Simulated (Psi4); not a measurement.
# M06-L/def2-SVPD run of C2H5N (aziridine)

Aim: the vertical singlet–triplet gap of C2H5N (aziridine) at M06-L/def2-SVPD, from 2 runs. The job is set up through a Python script.

The calculation is run with Psi4 1.11.

1 further run of the same task is left out (set aside as unsound or not needed). Runs told in other sessions of the task aren't counted.

### Step 1. The system as given

C2H5N has 8 atoms, charge 0, and is taken as a singlet. As SMILES, `C1CN1`. Geometry: relaxed at PBE0-D4/def2-TZVP.

Bond lengths: C1–C2 1.474 Å, C1–N3 1.458 Å, C2–N3 1.458 Å, C1–H4 1.085 Å, C1–H5 1.084 Å, C2–H6 1.084 Å, C2–H7 1.085 Å, N3–H8 1.013 Å. Some angles: C1–C2–N3 59.6°, C2–C1–N3 59.6°, C1–N3–C2 60.7°, C1–C2–H6 119.8°, C1–C2–H7 117.8°, N3–C2–H6 114.9°, N3–C2–H7 118.8°, C2–C1–H4 117.8°, C2–C1–H5 119.8°, N3–C1–H4 118.8°.

### Step 2. Energy and gradient at M06-L/def2-SVPD

Contents of run.py:

```python
import psi4

psi4.set_memory(2200000000)
psi4.set_num_threads(1)
psi4.set_output_file('output.dat', False)

geom = psi4.geometry("""
0 1
C     -0.441950     0.372860    -0.526630
C      0.701820     0.041300     0.342680
N     -0.646410    -0.379240     0.705850
H     -0.523890    -0.146250    -1.476300
H     -0.850360     1.377350    -0.521460
H      1.130680     0.803020     0.984310
H      1.406100    -0.705720    -0.009460
H     -0.775990    -1.363310     0.501020
symmetry c1
""")

options = {'basis': 'def2-SVPD', 'puream': True, 'e_convergence': 1e-09, 'd_convergence': 1e-08, 'scf_type': 'pk', 'dft_radial_points': 99, 'dft_spherical_points': 590}
psi4.set_options(options)

result, w = psi4.gradient("m06-l", return_wfn=True)
psi4.oeprop(w, "QUADRUPOLE", "MULLIKEN_CHARGES", "LOWDIN_CHARGES")
print('gradient / Eh bohr^-1')
print(result.np.round(6))
print(f'energy = {w.energy():.10f} Eh')
```

Run with:

```sh
$ python run.py
```

output.dat:

```text
[...]
  Running in c1 symmetry.
[...]
  Nuclear repulsion =   76.577779518895539
[...]
  Multiplicity = 1
[...]
  Nalpha       = 12
  Nbeta        = 12
[...]
    Number of basis functions: 100
[...]
   @RKS iter   1:  -133.55362220682821   -3.85900e-02   6.96307e-03 ADIIS/DIIS
[...]
   @RKS iter  11:  -133.81726117079205   -2.78533e-12   3.22365e-09 DIIS
[...]
    Orbital Energies [Eh]
    ---------------------
    Doubly Occupied:
       1A    -14.183249     2A    -10.087804     3A    -10.087611
       4A     -0.920214     5A     -0.618064     6A     -0.571509
       7A     -0.486320     8A     -0.434588     9A     -0.337743
      10A     -0.318134    11A     -0.306393    12A     -0.222816
[...]
  @RKS Final Energy:  -133.81726117079205
   => Energetics <=
    Nuclear Repulsion Energy =             76.5777795188955395
    One-Electron Energy =                -330.8075279990417243
    Two-Electron Energy =                 140.0196145363893834
    DFT Exchange-Correlation Energy =     -19.6071272270352424
    Empirical Dispersion Energy =           0.0000000000000000
    VV10 Nonlocal Energy =                  0.0000000000000000
    Total Energy =                       -133.8172611707920510
[...]
  -Total Gradient:
     Atom            X                  Y                   Z
    ------   -----------------  -----------------  -----------------
       1       -0.004677346930     0.003505410875    -0.007626897178
       2        0.009155305116    -0.000498809523     0.002883386024
       3       -0.002385707074    -0.003748797901     0.001711231737
       4        0.000697458380     0.002206199035     0.004445571625
       5        0.002212295460    -0.004597073970     0.000281203195
       6       -0.002314799472    -0.003287955510    -0.003149966979
       7       -0.003443268510     0.003407858825     0.001298262505
       8        0.000742904115     0.003012626575     0.000174271568
[...]
 Multipole Moments:
 ------------------------------------------------------------------------------------
     Multipole            Electronic (a.u.)      Nuclear  (a.u.)        Total (a.u.)
 ------------------------------------------------------------------------------------
 L = 1.  Multiply by 2.5417464519 to convert [e a0] to [Debye]
 Dipole X            :         -0.6625469            0.9675909            0.3050440
 Dipole Y            :         -0.2651496            0.0092730           -0.2558767
 Dipole Z            :          0.7705977           -1.2695430           -0.4989453
 Magnitude           :                                                    0.6383346
 L = 2.  Multiply by 1.3450342976 to convert [e a0^2] to [Debye ang]
 Quadrupole XX       :        -56.2004023           41.5714830          -14.6289193
 Quadrupole XY       :         -2.5849266            2.7077979            0.1228713
[...]
  Mulliken Charges: (a.u.)
   Center  Symbol    Alpha    Beta     Spin     Total
       1     C     2.73877  2.73877  0.00000  0.52246
       2     C     2.73878  2.73878  0.00000  0.52244
       3     N     3.73695  3.73695  0.00000 -0.47389
       4     H     0.55219  0.55219  0.00000 -0.10438
       5     H     0.58470  0.58470  0.00000 -0.16940
       6     H     0.58469  0.58469  0.00000 -0.16939
       7     H     0.55221  0.55221  0.00000 -0.10441
       8     H     0.51171  0.51171  0.00000 -0.02342
   Total alpha = 12.00000, Total beta = 12.00000, Total charge = -0.00000
[...]
```

Standard output:

```text
gradient / Eh bohr^-1
[[-0.004677  0.003505 -0.007627]
 [ 0.009155 -0.000499  0.002883]
 [-0.002386 -0.003749  0.001711]
 [ 0.000697  0.002206  0.004446]
 [ 0.002212 -0.004597  0.000281]
 [-0.002315 -0.003288 -0.00315 ]
 [-0.003443  0.003408  0.001298]
 [ 0.000743  0.003013  0.000174]]
energy = -133.8172611708 Eh
```

Run time: 47 s. Hardware: 1 thread of Intel Xeon Platinum 8488C (Sapphire Rapids), shared host; peak memory 1.2 GiB.

### Step 3. The triplet at the same level

Contents of c2h5n.xyz:

```xyz
8
C2H5N
C     -0.441950     0.372860    -0.526630
C      0.701820     0.041300     0.342680
N     -0.646410    -0.379240     0.705850
H     -0.523890    -0.146250    -1.476300
H     -0.850360     1.377350    -0.521460
H      1.130680     0.803020     0.984310
H      1.406100    -0.705720    -0.009460
H     -0.775990    -1.363310     0.501020
```

Contents of job.py:

```python
import psi4

psi4.set_memory(2200000000)
psi4.set_num_threads(1)
psi4.core.set_output_file('output.dat', False)

with open('c2h5n.xyz') as f:
    atoms = ''.join(f.readlines()[2:])
molecule = psi4.geometry('0 3\n' + atoms + 'symmetry c1')

psi4.set_options({
    'basis': 'def2-SVPD',
    'reference': 'uks',
    'puream': True,
    'e_convergence': 1e-09,
    'd_convergence': 1e-08,
    'scf_type': 'pk',
    'dft_radial_points': 99,
    'dft_spherical_points': 590,
    'maxiter': 100,
})

result, w = psi4.gradient("m06-l", return_wfn=True)
psi4.oeprop(w, "MULLIKEN_CHARGES", "MAYER_INDICES", "WIBERG_LOWDIN_INDICES", title="M06-L")
print('gradient / Eh bohr^-1')
print(result.np.round(6))
print(f'energy = {w.energy():.10f} Eh')
```

Run with:

```sh
$ python job.py
```

output.dat (excerpt; [...] marks lines left out):

```text
[...]
  Running in c1 symmetry.
[...]
  Nuclear repulsion =   76.577779518895539
[...]
  Multiplicity = 3
[...]
  Nalpha       = 13
  Nbeta        = 11
[...]
    Number of basis functions: 100
[...]
   @UKS iter   1:  -133.21450806658063    3.00524e-01   7.42327e-03 ADIIS/DIIS
[...]
   @UKS iter  17:  -133.56419192601786   -8.52651e-12   9.59300e-09 DIIS
[...]
   @S^2 Observed:                2.005316297E+00
[...]
  @UKS Final Energy:  -133.56419192601786
   => Energetics <=
    Nuclear Repulsion Energy =             76.5777795188955395
    One-Electron Energy =                -328.8525080758467993
    Two-Electron Energy =                 138.1737431282637374
    DFT Exchange-Correlation Energy =     -19.4632064973303223
    Empirical Dispersion Energy =           0.0000000000000000
    VV10 Nonlocal Energy =                  0.0000000000000000
    Total Energy =                       -133.5641919260178554
  UHF NO Occupations:
  HONO-2 :   11  A 1.9989500
  HONO-1 :   12  A 1.0000000
[...]
 Multipole Moments:
[...]
  -Total Gradient:
     Atom            X                  Y                   Z
    ------   -----------------  -----------------  -----------------
       1        0.011580659950    -0.029389596636    -0.035468848210
       2        0.019835500014    -0.031775165955    -0.029196470698
       3       -0.057752819423    -0.057357431947     0.054115021394
       4        0.012136850607     0.025611929518     0.010467412560
       5       -0.004722156751    -0.008588778297    -0.001636199559
       6       -0.000540341547    -0.009804203223     0.001548653521
       7       -0.003114417661     0.030033824254    -0.001122123416
       8        0.022576519783     0.081274390861     0.001294689757
[...]
  Mulliken Charges: (a.u.)
   Center  Symbol    Alpha    Beta     Spin     Total
       1     C     3.01975  2.61065  0.40910  0.36959
       2     C     3.01975  2.61067  0.40908  0.36958
       3     N     4.07710  3.12042  0.95668 -0.19753
       4     H     0.54779  0.55940 -0.01161 -0.10719
       5     H     0.57036  0.55054  0.01982 -0.12091
       6     H     0.57035  0.55054  0.01981 -0.12089
       7     H     0.54781  0.55942 -0.01161 -0.10724
       8     H     0.64708  0.43834  0.20874 -0.08542
   Total alpha = 13.00000, Total beta = 11.00000, Total charge =  0.00000
[...]
```

On the terminal:

```text
gradient / Eh bohr^-1
[[ 0.011581 -0.02939  -0.035469]
 [ 0.019836 -0.031775 -0.029196]
 [-0.057753 -0.057357  0.054115]
 [ 0.012137  0.025612  0.010467]
 [-0.004722 -0.008589 -0.001636]
 [-0.00054  -0.009804  0.001549]
 [-0.003114  0.030034 -0.001122]
 [ 0.022577  0.081274  0.001295]]
energy = -133.5641919260 Eh
```

Run time: 98 s. Hardware: 1 thread of Intel Xeon Platinum 8488C (Sapphire Rapids), shared host; peak memory 1.2 GiB.

### Step 4. Outcome

At M06-L/def2-SVPD:

```
                                        quantity          value
                           singlet: total energy  -133.81726 Eh
                          singlet: dipole moment         1.62 D
                            singlet: HOMO energy       -6.06 eV
                            singlet: LUMO energy        0.84 eV
                          singlet: HOMO–LUMO gap        6.90 eV
               singlet: largest force on an atom     0.494 eV/Å
                           triplet: total energy  -133.56419 Eh
                          triplet: dipole moment         4.41 D
     triplet: HOMO energy (highest over α and β)       -0.52 eV
                                   triplet: ⟨S²⟩          2.005
               triplet: largest force on an atom     5.026 eV/Å
vertical energy of the triplet above the singlet       6.886 eV
```

What this shows: At this shape the triplet lies 6.89 eV (159 kcal/mol) above the singlet. The largest force (singlet) is 0.49 eV/Å: the shape isn't a stationary point for this species at this level. Mulliken charges (singlet) run from -0.47 on N3 to +0.52 on C1; in a basis this large or diffuse they mean little. Mulliken charges (triplet) run from -0.20 on N3 to +0.37 on C1; in a basis this large or diffuse they mean little.
